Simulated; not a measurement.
BS, quartet: the ladder up to full CI

Geometry: that of the BS, doublet, kept fixed. The doublet lies 4.2 eV lower here.

```yaml
atoms:
  - { symbol: B, position_ang: [0.0000, 0.0000, 0.0000] }
  - { symbol: S, position_ang: [0.0000, 0.0000, 1.6077] }
```

Basis 6-31G. Only valence electrons are correlated (noble-gas cores frozen), which leaves 9 electrons in 16 orbitals. Prefix R: restricted or restricted open-shell reference; prefix U: unrestricted. Active spaces: valence = (9e, 8o) chosen from the atoms' valence shells.

Full CI is exact within this basis and frozen core; it isn't the basis-set limit. The frozen core follows each run's orbitals, which can shift R against U totals by a few meV.

For open shells CISD and CISDTQ are restricted-active-space CI with the open shells as a complete middle space. The determinant fills πx and πy unequally, so it is a mixture of Σ and Δ, which weighs on every level built on one determinant.

```
UHF ⟨S²⟩                          : 3.759
T1 diagnostic (RCCSD)             : 0.0265
largest doubles amplitude (RCCSD) : 0.361
T1 diagnostic (UCCSD)             : 0.0223
```

```tsv
level	E − E(full CI) (mEh)	share of correlation (%)	wall time
RHF	82.92	0.00	–
UHF	81.49	1.73	–
RMP2	30.54	63.17	–
UMP2	29.93	63.91	–
CISD	11.97	85.57	0.96 s
RCCSD	11.15	86.55	–
UCCSD	11.10	86.61	–
RCCSD(T)	6.16	92.58	1.2 s
UCCSD(T)	6.12	92.62	1.1 s
BCCD(T)	6.11	92.64	1.1 s
RCCSDT*	0.22	99.74	–
UCCSDT*	0.22	99.73	–
CISDTQ	0.23	99.73	6.5 s
RCCSDT(Q)*	-0.08	100.09	4.2 s
UCCSDT(Q)*	-0.13	100.16	3.8 s
RCCSDTQ*	0.01	99.99	58 s
UCCSDTQ*	0.00	100.00	34 s
CASSCF (valence space)	38.99	52.97	–
NEVPT2 (valence space)	11.00	86.74	2 s
MRCISD (valence space)	1.20	98.55	–
MRCISD+Q (valence space)	0.28	99.66	3 s
```

An asterisk marks runs whose energy the program itself flagged as in doubt.

The correlation energy at full CI, counted from RHF, is -2.256 eV. That run took 14 s on 1 thread of Arm Neoverse V1, shared host over 1,120,064 determinants.

Times hold each run's SCF and search for its determinant on a shared host, so for small cases they say little of a method's own cost; they ran on 1 thread of Arm Neoverse V1.

The full-CI state has the irrep A1 of C2v, in the program's axes (one component, if the state is degenerate).

Natural occupations of full CI about the gap: 1.988 1.968 1.474 1.473 0.996 0.520 0.519 0.023 0.008 0.007; effectively unpaired electrons, Σ n²(2−n)², 3.39. No single determinant describes this state well, so single-reference rows can miss without a flag.
